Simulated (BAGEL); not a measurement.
# H2S2 (SMILES SS): HF/def2-TZVPP (density fitting with cc-pvqz-jkfit)

What is the vertical ionisation energy of H2S2 at HF/def2-TZVPP (density fitting with cc-pvqz-jkfit)? 

The results are computed with BAGEL 1.2.2.

7 further runs of the same task are left out: 7 set aside as unsound or not needed.

## (1) The structure to begin with

H2S2: 4 atoms, total charge 0, spin state singlet. As SMILES, `SS`. The shape is that of a PBE0-D4/def2-TZVP optimisation.

Bond lengths: S1–S2 2.046 Å, S1–H3 1.347 Å, S2–H4 1.347 Å. Angles: S1–S2–H4 98.6°, S2–S1–H3 98.6°.

## (2) The energy at HF/def2-TZVPP (density fitting with cc-pvqz-jkfit)

The input, input.json:

```json
{ "bagel": [

{
  "title": "molecule",
  "basis": "tzvpp",
  "df_basis": "cc-pvqz-jkfit",
  "angstrom": "true",
  "geometry": [
    { "atom": "S", "xyz": [       0.784480,      -0.789210,       0.166690 ] },
    { "atom": "S", "xyz": [       0.060220,       1.121560,       0.067360 ] },
    { "atom": "H", "xyz": [      -0.225420,      -1.352590,       0.856880 ] },
    { "atom": "H", "xyz": [      -0.619290,       1.020250,      -1.090950 ] }
  ]
},

{
  "title": "hf"
},

{
  "title": "print",
  "file": "orbitals.molden",
  "orbitals": "true"
}

]}
```

The run is started by

```console
BAGEL_NUM_THREADS=1 BAGEL input.json > input.out
```

Standard output:

```text
* using 1 threads per process

  ===============================================================
  ===============================================================

  *** Geometry ***

  { "atom" : "S", "xyz" : [      1.482452,     -1.491391,      0.314998 ] },
  { "atom" : "S", "xyz" : [      0.113799,      2.119441,      0.127292 ] },
  { "atom" : "H", "xyz" : [     -0.425982,     -2.556025,      1.619269 ] },
  { "atom" : "H", "xyz" : [     -1.170288,      1.927993,     -2.061597 ] },

  Number of auxiliary basis functions:      398

  Since a DF basis is specified, we compute 2- and 3-index integrals:
    o Being stored without compression. Storage requirement is 0.040 GB

  Number of basis functions:      112
  Number of electrons      :       34

    * METHOD: MOLECULE                             0.19

  *** RHF ***

  === Nuclear Repulsion ===
    85.4431433822

      * DIIS with orbital gradients will be used.

  === RHF iteration (tzvpp) ===
      0       -796.21947677          0.00652685           0.06
      1       -796.24655784          0.00210420           0.06
      2       -796.24968703          0.00076080           0.06
      3       -796.25013823          0.00015660           0.06
      4       -796.25015994          0.00004193           0.06
      5       -796.25016231          0.00001543           0.06
      6       -796.25016264          0.00000580           0.06
      7       -796.25016271          0.00000269           0.06
      8       -796.25016272          0.00000083           0.06
      9       -796.25016272          0.00000024           0.06
     10       -796.25016272          0.00000009           0.06
     11       -796.25016272          0.00000003           0.06
     12       -796.25016272          0.00000001           0.06
     13       -796.25016272          0.00000000           0.06
    * SCF iteration converged.

    * Permanent dipole moment:
           (    0.459085,     0.180626,     0.127206) a.u.

    * METHOD: HF                                   1.02

    * METHOD: PRINT                                0.03

  ===============================================================
```

It took 1.4 s on 1 thread of Arm Neoverse V1, shared host.

## (3) The doublet cation at the same level

Changes to input.json since step 2:

```diff
@@ -16,3 +16,5 @@
 {
-  "title": "hf"
+  "title": "uhf",
+  "charge": 1,
+  "nopen": 1
 },
```

The run is started by

```console
BAGEL_NUM_THREADS=1 BAGEL input.json > input.out
```

Standard output:

```text
* using 1 threads per process

  ===============================================================
  ===============================================================

  *** Geometry ***

  { "atom" : "S", "xyz" : [      1.482452,     -1.491391,      0.314998 ] },
  { "atom" : "S", "xyz" : [      0.113799,      2.119441,      0.127292 ] },
  { "atom" : "H", "xyz" : [     -0.425982,     -2.556025,      1.619269 ] },
  { "atom" : "H", "xyz" : [     -1.170288,      1.927993,     -2.061597 ] },

  Number of auxiliary basis functions:      398

  Since a DF basis is specified, we compute 2- and 3-index integrals:
    o Being stored without compression. Storage requirement is 0.040 GB

  Number of basis functions:      112
  Number of electrons      :       34

    * METHOD: MOLECULE                             0.18

  *** Open-shell HF ***

  === Nuclear Repulsion ===
    85.4431433822

      * DIIS with orbital gradients will be used.

  === UHF iteration (tzvpp) ===
      0       -795.84500711          0.01645034           0.13
      1       -795.89540619          0.00593530           0.13
      2       -795.90205833          0.00246955           0.13
      3       -795.90348652          0.00092701           0.13
      4       -795.90444403          0.00034583           0.13
      5       -795.90470300          0.00024554           0.12
      6       -795.90495933          0.00015191           0.13
      7       -795.90507682          0.00009884           0.12
      8       -795.90513483          0.00004955           0.12
      9       -795.90514678          0.00002067           0.12
     10       -795.90514781          0.00001028           0.12
     11       -795.90514810          0.00000478           0.12
     12       -795.90514832          0.00000299           0.12
     13       -795.90514839          0.00000274           0.12
     14       -795.90514842          0.00000295           0.12
     15       -795.90514838          0.00000260           0.13
     16       -795.90514837          0.00000148           0.12
     17       -795.90514840          0.00000097           0.12
     18       -795.90514841          0.00000058           0.12
     19       -795.90514842          0.00000036           0.12
     20       -795.90514842          0.00000025           0.12
     21       -795.90514842          0.00000020           0.12
     22       -795.90514842          0.00000018           0.12
     23       -795.90514842          0.00000018           0.12
     24       -795.90514842          0.00000018           0.12
     25       -795.90514842          0.00000018           0.12
     26       -795.90514842          0.00000017           0.12
     27       -795.90514842          0.00000015           0.12
     28       -795.90514842          0.00000012           0.12
     29       -795.90514842          0.00000009           0.12
     30       -795.90514842          0.00000006           0.12
     31       -795.90514842          0.00000003           0.12
     32       -795.90514842          0.00000002           0.12
     33       -795.90514842          0.00000001           0.13
     34       -795.90514842          0.00000001           0.12
    * SCF iteration converged.

    * S^2 (UHF) is 0.8135

    * Permanent dipole moment:
           (    0.657603,     0.258729,     0.182216) a.u.

    * METHOD: UHF                                  4.46

    * METHOD: PRINT                                0.03

  ===============================================================
```

Run time: 4.8 s. Hardware: 1 thread of Arm Neoverse V1, shared host.

## (4) Outcome

Level: HF/def2-TZVPP (density fitting with cc-pvqz-jkfit).

| quantity | value |
| --- | --- |
| singlet H2S2: total energy | -796.25016 Eh |
| singlet H2S2: dipole moment | 1.29 D |
| singlet H2S2: HOMO energy | -10.38 eV |
| singlet H2S2: LUMO energy | 2.87 eV |
| singlet H2S2: HOMO–LUMO gap | 13.25 eV |
| doublet cation: total energy | -795.90515 Eh |
| doublet cation: ⟨S²⟩ | 0.814 |
| vertical ionisation energy (to the doublet cation) | 9.388 eV |

The vertical ionisation energy comes to 9.39 eV (906 kJ/mol). The negative HOMO energy of the first species, 10.38 eV, lies 0.99 eV above that difference.
